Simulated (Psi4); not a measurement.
C2H5O2, charge +1, singlet, at the geometry of the source list; CCSD(T)/STO-3G in Psi4.

The Psi4 input:
```
memory 2 GB

molecule mol {
1 1
C    -0.079431    0.610480   -0.069171
O     0.086953    1.816004   -0.069171
O    -1.315880    0.040884   -0.069171
H    -1.947077    0.789502   -0.069171
C     0.994345   -0.436828   -0.069171
H     1.968758    0.047785   -0.069171
H     0.889230   -1.072433    0.812576
H     0.889230   -1.072433   -0.950918
H    -1.486130   -0.722963    0.553366
}

set {
  basis sto-3g
  reference rhf
}

energy('ccsd(t)')
print_variables()
```

The log (banner, timings and long lists left out):

```
   => Loading Basis Set <=

    Name: STO-3G
    Role: ORBITAL
    Keyword: BASIS

         ---------------------------------------------------------
                                   SCF
               by Justin Turney, Rob Parrish, Andy Simmonett
                          and Daniel G. A. Smith
                              RHF Reference
         ---------------------------------------------------------

  ==> Geometry <==

    Molecular point group: c1
    Full point group: C1

    Geometry (in Angstrom), charge = 1, multiplicity = 1:

       Center              X                  Y                   Z               Mass
    ------------   -----------------  -----------------  -----------------  -----------------
         C            0.057571941877     0.123200506951    -0.010280503382    12.000000000000
         O            0.223955941877     1.328724506951    -0.010280503382    15.994914619570
         O           -1.178877058123    -0.446395493049    -0.010280503382    15.994914619570
         H           -1.810074058123     0.302222506951    -0.010280503382     1.007825032230
         C            1.131347941877    -0.924107493049    -0.010280503382    12.000000000000
         H            2.105760941877    -0.439494493049    -0.010280503382     1.007825032230
         H            1.026232941877    -1.559712493049     0.871466496618     1.007825032230
         H            1.026232941877    -1.559712493049    -0.892027503382     1.007825032230
         H           -1.349127058123    -1.210242493049     0.612256496618     1.007825032230

  Running in c1 symmetry.

  Rotational constants: A =      0.34542  B =      0.31362  C =      0.17078 [cm^-1]
  Rotational constants: A =  10355.35958  B =   9402.16384  C =   5119.84987 [MHz]
  Nuclear repulsion =  129.972261536634960

  Charge       = 1
  Multiplicity = 1
  Electrons    = 32
  Nalpha       = 16
  Nbeta        = 16

  ==> Algorithm <==

  SCF Algorithm Type is PK.
  DIIS enabled.
  MOM disabled.
  Fractional occupation disabled.
  Guess Type is SAD.
  Energy threshold   = 1.00e-08
  Density threshold  = 1.00e-08
  Integral threshold = 1.00e-12

  ==> Primary Basis <==

  Basis Set: STO-3G
    Blend: STO-3G
    Number of shells: 17
    Number of basis functions: 25
    Number of Cartesian functions: 25
    Spherical Harmonics?: true
    Max angular momentum: 1

  ==> Integral Setup <==

  Using in-core PK algorithm.
   Calculation information:
      Number of atoms:                   9
[...]
  @RHF Final Energy:  -225.14900818695588
    Total Energy =                       -225.1490081869558821
[...]
              8   2         0.0094516831

    Largest TIjAb Amplitudes:
     14  14   0   0        -0.1536490607
     12  14   0   0         0.0518237078
     14  12   0   0         0.0518237078
     12  12   5   5        -0.0460125685
      8   8   2   2        -0.0443249242
     13  13   7   7        -0.0406546858
     13  13   4   4        -0.0364977570
      9  14   0   0         0.0357336666
     14   9   0   0         0.0357336666
      7   7   3   3        -0.0317951142

    SCF energy       (wfn)                    = -225.149008186955882
    Reference energy (file100)                = -225.149008186956166

    Opposite-spin MP2 correlation energy      =   -0.181610314442596
    Same-spin MP2 correlation energy          =   -0.039454091193802
    Singles MP2 correlation energy            =   -0.000000000000000
    MP2 correlation energy                    =   -0.221064405636398
      * MP2 total energy                      = -225.370072592592578

    Opposite-spin CCSD correlation energy     =   -0.231585252849569
    Same-spin CCSD correlation energy         =   -0.032126844641843
    Singles CCSD correlation energy           =    0.000000000000000
    CCSD correlation energy                   =   -0.263712097491412
      * CCSD total energy                     = -225.412720284447573

            **************************
            *                        *
            *        CCTRIPLES       *
            *                        *
            **************************

    Wave function   =    CCSD_T
    Reference wfn   =      RHF

    Nuclear Rep. energy (wfn)                =  129.972261536634960
    SCF energy          (wfn)                = -225.149008186955882
    Reference energy    (file100)            = -225.149008186956166
    CCSD energy         (file100)            =   -0.263712097491412
    Total CCSD energy   (file100)            = -225.412720284447573

    Number of ijk index combinations:              816
    Approx. words needed per explicit thread:            2916
    Number of threads for explicit ijk threading:    1

    MKL num_threads set to 1 for explicit threading.

    (T) energy                                =   -0.005473159036840
      * CCSD(T) total energy                  = -225.418193443484427

  Variable Map:
  ----------------------------------------------------------------------------
[...]
  Array Variable Map:
  ----------------------------------------------------------------------------
[...]
[...]
```
